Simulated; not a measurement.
Input:

Input:
```yaml
crystal:
  periodic: [false, false, false]
  atoms:
    - {symbol: Si, position_ang: [0.00000000, 0.00000000, 0.00000000]}
basis:
  gaussian:
    orbitals: def2-TZVPD
hamiltonian:
  xc: {name: SVWN5}
magnetization: {spin_polarized: true, initial_magnetization: 2}
scf: {lower_state_search: full}
```

What final total energy does it print?

-288.20760 Eh (SVWN5/def2-TZVPD). The basis has 43 functions.
